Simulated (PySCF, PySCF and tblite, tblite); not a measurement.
# C₅H₁₁N: a scan of pseudorotation

Aim: follow energy and NMR parameters of C₅H₁₁N (`CN1CCCC1`) along pseudorotation.

Computed with tblite 0.8.0 (tight binding) and PySCF 2.14.0 (DFT, with response routines of our own); each step states its level. Atoms count from 0 throughout.

## Step 1: The molecule as given

17 atoms, charge 0, multiplicity 1; geometry from: force field or distance geometry start.

Bonds of the start (Å): C0–H6 1.09, C0–H7 1.09, C0–H8 1.09, C0–N1 1.46, C2–C3 1.53, C2–H10 1.10, C2–H9 1.09, C3–C4 1.53, C3–H11 1.11, C3–H12 1.08, C4–C5 1.52, C4–H13 1.10, C4–H14 1.09, C5–H15 1.10, C5–H16 1.09, N1–C2 1.45, N1–C5 1.46.

## Step 2: GFN2-xTB relaxation, start minimum

Job settings and geometry (Å):

```
{"job": {"xc": "GFN2-xTB", "basis": "xTB", "kind": "relax"}, "charge": 0, "multiplicity": 1}
C      2.081500    -0.259700    -0.300700
N      0.717800    -0.196100     0.230700
C      0.138900     1.127800     0.127500
C     -1.349500     0.876500     0.361300
C     -1.565900    -0.592200    -0.010800
C     -0.204100    -1.090100    -0.469000
H      2.734500     0.421000     0.251300
H      2.118700     0.023800    -1.355500
H      2.489400    -1.269600    -0.191700
H      0.537700     1.831500     0.860900
H      0.266200     1.550500    -0.881700
H     -1.603100     1.009200     1.429200
H     -1.984400     1.544200    -0.208900
H     -2.306100    -0.693300    -0.816000
H     -1.923700    -1.147700     0.852800
H     -0.049000    -2.138800    -0.187500
H     -0.105800    -0.984800    -1.552200
```

Launch:

```console
OMP_NUM_THREADS=1 python ens_run.py task.json out
```

One launch serves the whole session.

Output:

```text
step      E/eV     max force
  0    -523.52124    1.059
  1    -523.55495    0.304
  2    -523.56188    0.264
  3    -523.57104    0.202
  4    -523.57478    0.170
  5    -523.57799    0.103
  6    -523.57962    0.099
  7    -523.58078    0.068
  8    -523.58129    0.050
  9    -523.58150    0.035
 10    -523.58163    0.029
 11    -523.58176    0.025
 12    -523.58188    0.029
 13    -523.58196    0.026
 14    -523.58203    0.021
 15    -523.58208    0.022
 16    -523.58213    0.021
 17    -523.58218    0.019
 18    -523.58223    0.021
 19    -523.58229    0.020
 20    -523.58235    0.022
 21    -523.58241    0.017
 22    -523.58246    0.017
 23    -523.58249    0.015
 24    -523.58251    0.009
 25    -523.58252    0.008
 26    -523.58254    0.014
 27    -523.58256    0.022
 28    -523.58260    0.027
 29    -523.58266    0.021
 30    -523.58271    0.018
 31    -523.58276    0.016
 32    -523.58280    0.021
 33    -523.58283    0.017
 34    -523.58285    0.009
 35    -523.58286    0.009
 36    -523.58287    0.008
 37    -523.58288    0.008
 38    -523.58288    0.004
 39    -523.58289    0.003
 40    -523.58289    0.002
```

Gain 0.062 eV; displacement 0.04 Å root mean square.

## Step 3: Relaxed scan, pseudorotation

Job settings and geometry (Å):

```
{"job": {"xc": "GFN2-xTB", "basis": "xTB", "coordinate": [["phase", [1, 2, 3, 4, 5], 1]], "kind": "drive"}, "charge": 0, "multiplicity": 1}
C      2.073839    -0.259318    -0.286763
N      0.722790    -0.190074     0.206958
C      0.122332     1.126516     0.105110
C     -1.362362     0.876937     0.382357
C     -1.580900    -0.596473    -0.010327
C     -0.202967    -1.072509    -0.477624
H      2.699393     0.420241     0.290803
H      2.152395     0.011833    -1.353860
H      2.448520    -1.274111    -0.158052
H      0.581101     1.803010     0.828403
H      0.258249     1.554307    -0.905368
H     -1.579270     1.025442     1.438871
H     -1.992450     1.553745    -0.192581
H     -2.325873    -0.706463    -0.796811
H     -1.908575    -1.175387     0.851472
H      0.001560    -2.110053    -0.207571
H     -0.114782    -0.975614    -1.575503
```

Output:

```text
point  coordinate     E/eV
  0    -72.000     -523.58186
  1    -54.000     -523.57874
  2    -36.100     -523.57143
  3    -18.100     -523.55971
  4     -0.100     -523.54506
  5     17.900     -523.53400
  6     36.000     -523.53403
  7     54.100     -523.54521
  8     72.100     -523.56060
  9     90.000     -523.56819
 10    107.900     -523.56045
 11    125.900     -523.54519
 12    143.900     -523.53402
 13    162.000     -523.53403
 14    180.100     -523.54517
 15    198.100     -523.55970
 16    216.100     -523.57142
 17    234.000     -523.57873
 18    252.000     -523.58210
 19    270.000     -523.58254
```

The highest point is number 5, 1.1 kcal/mol above the first.

## Step 4: Shieldings, coordinate held at 359.9: CAM-B3LYP/pcSseg-1

Job settings and geometry (Å):

```
{"job": {"kind": "nmr", "xc": "CAM-B3LYP", "basis": "pcSseg-1", "every": 2, "pop": false}, "charge": 0, "multiplicity": 1}
C      1.940488    -0.156475    -0.675781
N      0.833889    -0.164644     0.248835
C      0.141985     1.120161     0.336140
C     -1.346241     0.792384     0.453813
C     -1.461927    -0.489504    -0.364613
C     -0.163495    -1.207598     0.007277
H      2.647395     0.614156    -0.368528
H      1.639237     0.043916    -1.717889
H      2.445699    -1.120770    -0.636984
H      0.516153     1.679352     1.198502
H      0.320878     1.723646    -0.566476
H     -1.606586     0.593041     1.493413
H     -1.975058     1.599051     0.081352
H     -1.475862    -0.256511    -1.430988
H     -2.348764    -1.072665    -0.124045
H     -0.299414    -1.773536     0.936721
H      0.165389    -1.900930    -0.769456
```

Output:

```text
coarse grid: 13312 points
cycle   1  E = -251.6389964316  dE =  8.580e-01  |g| = 2.985e-01  |ddm| = 3.469e+00
cycle   2  E = -251.6499447114  dE = -1.095e-02  |g| = 2.432e-01  |ddm| = 5.274e-01
cycle   3  E = -251.6629760889  dE = -1.303e-02  |g| = 5.309e-02  |ddm| = 2.570e-01
cycle   4  E = -251.6634946415  dE = -5.186e-04  |g| = 1.642e-02  |ddm| = 4.435e-02
cycle   5  E = -251.6635484327  dE = -5.379e-05  |g| = 5.175e-03  |ddm| = 1.631e-02
cycle   6  E = -251.6635543047  dE = -5.872e-06  |g| = 7.516e-04  |ddm| = 5.240e-03
final grid: 126128 points
cycle   7  E = -251.7140314017  dE = -3.399e-05  |g| = 4.488e-03  |ddm| = 1.655e-02
cycle   8  E = -251.7140321837  dE = -7.820e-07  |g| = 4.223e-03  |ddm| = 7.027e-03
cycle   9  E = -251.7140364656  dE = -4.282e-06  |g| = 1.989e-04  |ddm| = 3.261e-03
cycle  10  E = -251.7140364733  dE = -7.715e-09  |g| = 1.283e-04  |ddm| = 3.434e-04
cycle  11  E = -251.7140364771  dE = -3.840e-09  |g| = 1.832e-05  |ddm| = 1.171e-04
cycle  12  E = -251.7140364772  dE = -1.069e-10  |g| = 2.986e-06  |ddm| = 3.307e-05
converged SCF energy = -251.7140364772

GIAO shielding tensors (ppm)
atom      isotropic    diamagn.    paramagn.     s11        s22        s33       span
  0 C      138.215     244.135    -105.920    114.343    119.335    180.966     66.624
  1 N      230.337     324.691     -94.354    148.847    265.983    276.182    127.335
  2 C      125.111     245.171    -120.059     92.585    116.555    166.194     73.609
  3 C      153.443     248.849     -95.406    126.033    164.766    169.530     43.497
  4 C      157.059     248.202     -91.144    134.143    164.251    172.781     38.639
  5 C      126.217     245.130    -118.914     91.467    120.388    166.795     75.328
  6 H       29.343      29.261       0.082     24.854     26.615     36.559     11.704
  7 H       29.645      30.288      -0.643     25.258     27.993     35.683     10.424
  8 H       29.191      29.337      -0.145     24.618     26.605     36.351     11.733
  9 H       28.423      30.207      -1.784     23.830     26.649     34.790     10.960
 10 H       29.626      31.711      -2.086     24.942     28.922     35.013     10.070
 11 H       29.986      30.991      -1.005     25.349     27.664     36.944     11.595
 12 H       29.961      30.032      -0.071     25.916     26.980     36.987     11.071
 13 H       30.221      31.211      -0.990     26.178     28.168     36.317     10.138
 14 H       30.347      29.817       0.530     25.999     27.355     37.689     11.690
 15 H       28.503      30.634      -2.131     23.001     26.892     35.618     12.617
 16 H       29.309      31.204      -1.895     24.977     28.706     34.245      9.268
```

Run time: 28 s. Hardware: 1 thread of Intel Xeon Platinum 8488C, shared host; peak memory 0.77 GiB.

This run: HOMO -7.12 eV, LUMO 2.23 eV; dipole 0.92 D.

## Step 5: Shieldings, coordinate held at 72.1: CAM-B3LYP/pcSseg-1

Job settings and geometry (Å):

```
{"job": {"kind": "nmr", "xc": "CAM-B3LYP", "basis": "pcSseg-1", "every": 2, "pop": false}, "charge": 0, "multiplicity": 1}
C      1.662411    -0.029851    -0.950713
N      0.956583    -0.202361     0.303570
C      0.216602     0.983334     0.712355
C     -1.217106     0.869861     0.135657
C     -1.314293    -0.580662    -0.356491
C     -0.060647    -1.239638     0.245548
H      2.413007     0.749462    -0.823791
H      1.013167     0.245079    -1.793699
H      2.174057    -0.960340    -1.194447
H      0.176575     0.984931     1.805610
H      0.730393     1.887623     0.388655
H     -1.957803     1.082415     0.904604
H     -1.367586     1.575677    -0.680406
H     -1.275481    -0.626633    -1.445173
H     -2.226997    -1.074699    -0.029404
H     -0.265143    -1.559452     1.271506
H      0.289671    -2.098989    -0.325152
```

Output:

```text
coarse grid: 13312 points
cycle   1  E = -251.6375588324  dE =  8.452e-01  |g| = 2.970e-01  |ddm| = 3.496e+00
cycle   2  E = -251.6498131678  dE = -1.225e-02  |g| = 2.264e-01  |ddm| = 5.029e-01
cycle   3  E = -251.6611429904  dE = -1.133e-02  |g| = 5.499e-02  |ddm| = 2.394e-01
cycle   4  E = -251.6617135451  dE = -5.706e-04  |g| = 1.471e-02  |ddm| = 4.372e-02
cycle   5  E = -251.6617542472  dE = -4.070e-05  |g| = 6.011e-03  |ddm| = 1.661e-02
cycle   6  E = -251.6617619925  dE = -7.745e-06  |g| = 6.676e-04  |ddm| = 5.291e-03
final grid: 126128 points
cycle   7  E = -251.7129379642  dE = -3.391e-05  |g| = 4.787e-03  |ddm| = 1.880e-02
cycle   8  E = -251.7129387305  dE = -7.662e-07  |g| = 4.577e-03  |ddm| = 7.441e-03
cycle   9  E = -251.7129437492  dE = -5.019e-06  |g| = 2.117e-04  |ddm| = 3.458e-03
cycle  10  E = -251.7129437581  dE = -8.945e-09  |g| = 1.054e-04  |ddm| = 2.952e-04
cycle  11  E = -251.7129437605  dE = -2.442e-09  |g| = 2.938e-05  |ddm| = 1.075e-04
cycle  12  E = -251.7129437608  dE = -2.054e-10  |g| = 5.314e-06  |ddm| = 3.035e-05
converged SCF energy = -251.7129437608

GIAO shielding tensors (ppm)
atom      isotropic    diamagn.    paramagn.     s11        s22        s33       span
  0 C      139.650     245.925    -106.276    104.765    130.007    184.177     79.412
  1 N      212.024     322.823    -110.799    160.072    217.402    258.596     98.524
  2 C      127.709     246.083    -118.374     89.427    121.293    172.406     82.979
  3 C      160.485     248.397     -87.913    126.016    174.648    180.790     54.774
  4 C      161.076     248.601     -87.525    128.207    171.361    183.661     55.454
  5 C      126.150     246.393    -120.243     89.319    122.381    166.751     77.432
  6 H       29.412      29.835      -0.423     24.993     26.862     36.381     11.387
  7 H       29.498      31.197      -1.699     24.706     27.838     35.950     11.244
  8 H       29.496      29.850      -0.354     25.078     26.765     36.645     11.568
  9 H       28.787      30.610      -1.823     22.657     27.651     36.053     13.396
 10 H       29.162      31.288      -2.126     24.581     28.109     34.796     10.216
 11 H       30.283      30.412      -0.128     24.991     28.118     37.741     12.750
 12 H       29.875      30.687      -0.812     25.600     27.355     36.671     11.072
 13 H       29.923      31.260      -1.336     25.922     27.383     36.465     10.542
 14 H       30.322      30.206       0.116     25.451     27.821     37.693     12.242
 15 H       29.084      30.910      -1.827     23.170     27.565     36.516     13.347
 16 H       29.100      31.217      -2.117     24.664     27.649     34.989     10.325
```

Run time: 29 s. Hardware: 1 thread of Intel Xeon Platinum 8488C, shared host; peak memory 0.81 GiB.

In short: HOMO -7.39 eV, LUMO 2.09 eV; dipole 0.97 D.

## Step 6: Shieldings, coordinate held at 143.9: CAM-B3LYP/pcSseg-1

Job settings and geometry (Å):

```
{"job": {"kind": "nmr", "xc": "CAM-B3LYP", "basis": "pcSseg-1", "every": 2, "pop": false}, "charge": 0, "multiplicity": 1}
C      1.798747     0.052807    -0.816618
N      0.902509    -0.206598     0.290436
C      0.129889     0.960725     0.696063
C     -1.188244     0.883858    -0.079399
C     -1.477228    -0.615179    -0.034062
C     -0.074987    -1.260747     0.007089
H      2.504312     0.829299    -0.523661
H      1.287423     0.371465    -1.737510
H      2.363244    -0.854245    -1.030541
H     -0.070229     0.874410     1.769596
H      0.686718     1.879607     0.516785
H     -1.978469     1.481086     0.370465
H     -1.038684     1.219970    -1.107149
H     -2.055528    -0.956490    -0.891088
H     -2.030793    -0.859352     0.873088
H     -0.019408    -2.012935     0.800026
H      0.163546    -1.752576    -0.938499
```

Output:

```text
coarse grid: 13312 points
cycle   1  E = -251.6366490292  dE =  8.469e-01  |g| = 2.984e-01  |ddm| = 3.470e+00
cycle   2  E = -251.6485376744  dE = -1.189e-02  |g| = 2.329e-01  |ddm| = 5.148e-01
cycle   3  E = -251.6605148705  dE = -1.198e-02  |g| = 5.434e-02  |ddm| = 2.469e-01
cycle   4  E = -251.6610663327  dE = -5.515e-04  |g| = 1.546e-02  |ddm| = 4.363e-02
cycle   5  E = -251.6611125925  dE = -4.626e-05  |g| = 5.725e-03  |ddm| = 1.661e-02
cycle   6  E = -251.6611197000  dE = -7.107e-06  |g| = 7.140e-04  |ddm| = 5.374e-03
final grid: 126128 points
cycle   7  E = -251.7121107542  dE = -3.370e-05  |g| = 4.622e-03  |ddm| = 1.795e-02
cycle   8  E = -251.7121115593  dE = -8.050e-07  |g| = 4.369e-03  |ddm| = 7.197e-03
cycle   9  E = -251.7121161364  dE = -4.577e-06  |g| = 2.006e-04  |ddm| = 3.324e-03
cycle  10  E = -251.7121161444  dE = -8.006e-09  |g| = 1.158e-04  |ddm| = 3.174e-04
cycle  11  E = -251.7121161474  dE = -3.040e-09  |g| = 2.420e-05  |ddm| = 1.062e-04
cycle  12  E = -251.7121161476  dE = -1.463e-10  |g| = 4.187e-06  |ddm| = 2.850e-05
converged SCF energy = -251.7121161476

GIAO shielding tensors (ppm)
atom      isotropic    diamagn.    paramagn.     s11        s22        s33       span
  0 C      136.856     245.075    -108.219    102.535    125.713    182.321     79.786
  1 N      224.406     323.699     -99.293    155.406    244.005    273.806    118.400
  2 C      125.288     245.982    -120.694     90.573    123.150    162.142     71.569
  3 C      159.673     248.155     -88.482    133.513    168.575    176.930     43.417
  4 C      155.781     248.778     -92.998    124.666    168.924    173.753     49.087
  5 C      128.165     245.106    -116.941     91.677    118.811    174.008     82.331
  6 H       29.424      29.651      -0.227     24.928     26.702     36.642     11.714
  7 H       29.482      30.823      -1.342     24.785     27.862     35.798     11.013
  8 H       29.376      29.578      -0.202     24.943     26.773     36.414     11.471
  9 H       28.944      30.923      -1.979     23.220     27.321     36.289     13.070
 10 H       29.167      31.341      -2.173     24.749     28.003     34.750     10.001
 11 H       30.489      30.127       0.362     25.926     27.546     37.995     12.069
 12 H       30.183      31.367      -1.185     26.097     28.049     36.401     10.304
 13 H       29.875      30.212      -0.337     25.698     27.254     36.672     10.973
 14 H       30.211      30.784      -0.573     24.844     28.178     37.611     12.767
 15 H       28.416      30.123      -1.706     22.878     27.188     35.183     12.305
 16 H       29.432      31.470      -2.038     24.339     29.115     34.841     10.502
```

Run time: 26 s. Hardware: 1 thread of Intel Xeon Platinum 8488C, shared host; peak memory 0.81 GiB.

Key values: HOMO -7.24 eV, LUMO 2.17 eV; dipole 1.01 D.

## Step 7: Shieldings, coordinate held at 216.1: CAM-B3LYP/pcSseg-1

Job settings and geometry (Å):

```
{"job": {"kind": "nmr", "xc": "CAM-B3LYP", "basis": "pcSseg-1", "every": 2, "pop": false}, "charge": 0, "multiplicity": 1}
C      2.049120    -0.110991    -0.411706
N      0.755556    -0.181144     0.215544
C      0.066439     1.104061     0.326113
C     -1.418966     0.824764     0.057097
C     -1.514908    -0.697679     0.145371
C     -0.158948    -1.127607    -0.397252
H      2.680114     0.577229     0.149473
H      2.001697     0.228784    -1.460869
H      2.508130    -1.098911    -0.389473
H      0.226779     1.495670     1.336003
H      0.461707     1.838728    -0.388832
H     -2.069698     1.327069     0.770481
H     -1.691117     1.156402    -0.945882
H     -2.346365    -1.105603    -0.426140
H     -1.608331    -1.008470     1.185576
H      0.115349    -2.145131    -0.110067
H     -0.149562    -1.062712    -1.500639
```

Output:

```text
coarse grid: 13312 points
cycle   1  E = -251.6420414889  dE =  8.638e-01  |g| = 2.972e-01  |ddm| = 3.478e+00
cycle   2  E = -251.6523667881  dE = -1.033e-02  |g| = 2.469e-01  |ddm| = 5.256e-01
cycle   3  E = -251.6658155810  dE = -1.345e-02  |g| = 5.258e-02  |ddm| = 2.581e-01
cycle   4  E = -251.6663202672  dE = -5.047e-04  |g| = 1.719e-02  |ddm| = 4.560e-02
cycle   5  E = -251.6663796176  dE = -5.935e-05  |g| = 4.769e-03  |ddm| = 1.580e-02
cycle   6  E = -251.6663845828  dE = -4.965e-06  |g| = 7.782e-04  |ddm| = 4.888e-03
final grid: 126128 points
cycle   7  E = -251.7169074644  dE = -3.160e-05  |g| = 4.542e-03  |ddm| = 1.523e-02
cycle   8  E = -251.7169082494  dE = -7.849e-07  |g| = 4.272e-03  |ddm| = 7.237e-03
cycle   9  E = -251.7169126873  dE = -4.438e-06  |g| = 2.378e-04  |ddm| = 3.447e-03
cycle  10  E = -251.7169126960  dE = -8.692e-09  |g| = 1.545e-04  |ddm| = 3.064e-04
cycle  11  E = -251.7169127010  dE = -4.976e-09  |g| = 2.515e-05  |ddm| = 1.157e-04
cycle  12  E = -251.7169127011  dE = -1.210e-10  |g| = 8.389e-06  |ddm| = 2.994e-05
converged SCF energy = -251.7169127011

GIAO shielding tensors (ppm)
atom      isotropic    diamagn.    paramagn.     s11        s22        s33       span
  0 C      140.685     243.866    -103.181    110.187    129.391    182.476     72.289
  1 N      219.295     324.516    -105.221    146.033    245.906    265.947    119.913
  2 C      128.604     245.086    -116.482     93.074    120.929    171.809     78.735
  3 C      156.539     248.725     -92.186    129.631    166.677    173.308     43.677
  4 C      154.199     247.594     -93.395    130.199    162.773    169.625     39.425
  5 C      124.281     246.350    -122.069     94.938    117.132    160.774     65.836
  6 H       29.148      29.262      -0.114     24.618     26.452     36.373     11.756
  7 H       29.879      29.841       0.038     26.046     27.768     35.823      9.777
  8 H       29.194      29.254      -0.061     24.571     26.612     36.398     11.826
  9 H       28.457      30.645      -2.189     23.521     26.682     35.166     11.645
 10 H       29.635      31.297      -1.663     25.206     29.183     34.515      9.309
 11 H       30.010      29.771       0.240     25.626     27.237     37.169     11.543
 12 H       30.105      30.950      -0.845     25.544     28.247     36.525     10.981
 13 H       30.123      29.663       0.460     25.974     27.119     37.275     11.301
 14 H       29.863      30.730      -0.867     25.587     27.347     36.656     11.068
 15 H       28.782      30.670      -1.888     24.632     26.713     35.000     10.368
 16 H       29.718      31.720      -2.002     25.603     28.402     35.149      9.546
```

Run time: 24 s. Hardware: 1 thread of Intel Xeon Platinum 8488C, shared host; peak memory 0.81 GiB.

Key values: HOMO -7.22 eV, LUMO 2.26 eV; dipole 0.72 D.

(Continued in part 2 of 4.)
